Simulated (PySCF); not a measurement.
# Shieldings and the share of exact exchange

Molecule: `C=C=CCF`, C₄H₅F.

Geometry:
| atom | x (Å) | y (Å) | z (Å) |
| --- | --- | --- | --- |
| C1 | 2.022 | 0.408 | -0.011 |
| C2 | 0.818 | -0.087 | -0.133 |
| C3 | -0.394 | -0.567 | -0.254 |
| C4 | -1.615 | 0.115 | 0.280 |
| F5 | -2.325 | -0.735 | 1.092 |
| H6 | 2.435 | 1.095 | -0.757 |
| H7 | 2.656 | 0.145 | 0.842 |
| H8 | -0.550 | -1.513 | -0.789 |
| H9 | -2.277 | 0.417 | -0.551 |
| H10 | -1.338 | 1.016 | 0.851 |

GIAO shieldings (ppm, equivalent atoms averaged) in PySCF 2.14.0 with density-fitted response routines on the PBE0-D3(BJ)/def2-SVP geometry, basis pcSseg-2, gas phase, non-relativistic:

```tsv
functional	exact exchange (%)	σ(C4)	σ(F5)
BLYP	0	85.4	388.7
BP86	0	91.0	393.5
PBE	0	90.8	391.9
B3LYP	20	92.5	401.4
PBE0	25	99.0	406.7
BHandHLYP	50	101.4	415.6
HF	100	115.1	434.0
```

Problem. Fit each shielding as a line in the percentage of exact exchange.

Solution. σ(C4) = 89.2 + 0.26 x (rms 2.2 ppm); σ(F5) = 392.5 + 0.43 x (rms 2.2 ppm). The functionals also differ in their semilocal parts, which the line can't hold; Hartree–Fock has no correlation at all.

Problem. What does the line predict for mPW1PW91 (25 %), and what does the run give?

Solution. σ(C4): 95.7 predicted, 98.5 computed; σ(F5): 403.2 predicted, 407.0 computed ppm.

Timing: 8 timed runs behind this (inputs of 10 atoms) took 12 to 32 s of wall time each (median 24 s), on one thread of Arm Neoverse V1 (where recorded). For example: HF/pcSseg-2 NMR shielding, 12 s; PBE0/pcSseg-2 NMR shielding, 23 s; BLYP/pcSseg-2 NMR shielding, 31 s; PBE/pcSseg-2 NMR shielding, 32 s. This isn't a like-for-like benchmark. Some hosts were shared with other jobs, which can slow a run.
